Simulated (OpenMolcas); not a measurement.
**SiNH3F− (SMILES N[SiH-]F) in OpenMolcas**

Aim: the energy of SiNH3F−.

The results are computed with OpenMolcas 26.06.

### 1 The system as given

SiNH3F−: 6 atoms, total charge -1, spin state singlet. As SMILES, `N[SiH-]F`. Geometry: relaxed at GFN2-xTB. This is one conformer, not always the lowest.

Bond lengths: N1–Si2 1.786 Å, Si2–F3 1.719 Å, N1–H4 1.014 Å, N1–H5 1.021 Å, Si2–H6 1.560 Å. Angles: N1–Si2–F3 97.4°, N1–Si2–H6 102.8°, F3–Si2–H6 93.1°, Si2–N1–H4 111.3°, Si2–N1–H5 115.3°, H4–N1–H5 107.1°.

### 2 The run

Contents of job.input:

```
>>> EXPORT MOLCAS_PRINT=2
&GATEWAY
XBAS
N.def2-SVP
Si.def2-SVP
F.def2-SVP
H.def2-SVP
End of Basis
ZMAT
N1
Si2 1 1.786114
F3 2 1.718744 1 97.35671
H4 1 1.014212 2 111.26174 3 -166.81136
H5 1 1.021486 4 107.09902 2 -126.79726
H6 2 1.559796 3 93.08138 1 -103.38432
End of ZMAT
&SEWARD
Low
&SCF
Charge
-1
Iterations
5
PrOrbitals
1 1
&MBPT2
FNOMP2
0.6
DoMP2
Frozen
7
```

Run with:

```bash
$ export MOLCAS_MEM=1860
$ pymolcas job.input > job.log
```

The program printed:

```text
--- Start Module: gateway ---

                                              &GATEWAY

                       available to each process: 1.9 GB of memory, 1 thread

++    Symmetry information:
      ---------------------

                    Character Table for C1

                             E
                    a        1  x, y, xy, Rz, z, xz, Ry, yz, Rx, I
--

++    Basis set information:
      ----------------------

      Basis set label: N.DEF2-SVP.....

      Electronic valence basis set:
      ------------------
      Associated Effective Charge   7.000000 au
      Associated Actual Charge      7.000000 au
      Nuclear Model: Point charge

      Shell  nPrim  nBasis  Cartesian Spherical Contaminant
         s       7       3        X
         p       4       2        X
         d       1       1                 X

      Basis set label: SI.DEF2-SVP.....

      Electronic valence basis set:
      ------------------
      Associated Effective Charge  14.000000 au
      Associated Actual Charge     14.000000 au
      Nuclear Model: Point charge

      Shell  nPrim  nBasis  Cartesian Spherical Contaminant
         s      10       4        X
         p       7       3        X
         d       1       1                 X

      Basis set label: F.DEF2-SVP.....

[... 124 lines left out ...]
      Nuclear repulsion energy =  105.93744189
[... 45 lines left out ...]
++ Convergence information
                                   SCF        iterations: Energy and convergence statistics
[... 9 lines left out ...]
       No convergence after   4 Iterations
[... 4 lines left out ...]
 *                                             SCF/KS-DFT Program, Final results                                             *
 *                                                       Final Results                                                       *
[... 34 lines left out ...]
--

++    Molecular charges:
      ------------------

      Mulliken charges per centre and basis function type
      ---------------------------------------------------

                N1      SI2     F3      H4      H5      H6
      1s       1.9885  1.9994  1.9921  0.7547  0.7521  0.7516
      2s       0.8770  1.9915  1.1490  0.0000  0.0000  0.0000
      2px      0.6063  1.9781  1.1031  0.0000  0.0000  0.0000
[... 17 lines of this table left out ...]
      N-E     -0.3147  0.3465 -0.6566  0.0091  0.0051 -0.3894

      Total electronic charge=   34.000000

      Total            charge=   -1.000000
--

++    Molecular properties:
      ---------------------

      Charge (e):
                      =   -1.0000
      Dipole Moment (debye):
      Origin of the operator (angstrom)=    0.4998    0.0375    1.3972
                   X=  1.5110E-01               Y=  5.8650E-01               Z= -2.9626E+00           Total=  3.0239E+00
      Center of Charge (angstrom)
                     X=    0.46835992               Y=   -0.08463122               Z=    2.01399998
      Quadrupole Moment (debye*angstrom):
      Origin of the operator (angstrom)=    0.4998    0.0375    1.3972
                  XX= -3.3900E+01              XY= -8.9442E-01              XZ=  1.3268E+00              YY= -3.3641E+01
                  YZ= -1.7311E+00              ZZ= -3.3183E+01
      In traceless form (debye*angstrom)
                  XX= -4.8822E-01              XY= -1.3416E+00              XZ=  1.9902E+00              YY= -9.9594E-02
                  YZ= -2.5967E+00              ZZ=  5.8781E-01
--

--- Stop Module: scf /rc=_RC_NOT_CONVERGED_ ---

.#######################.
.# Convergence problem #.
.#######################.

    Timing: Wall=2.03 User=1.65 System=0.28
```

It took 2.2 s on 1 thread of Arm Neoverse V1, shared host.

### 3 What went wrong

The iterations ended before the threshold was met.

The fault: the iteration cap is too low for convergence.
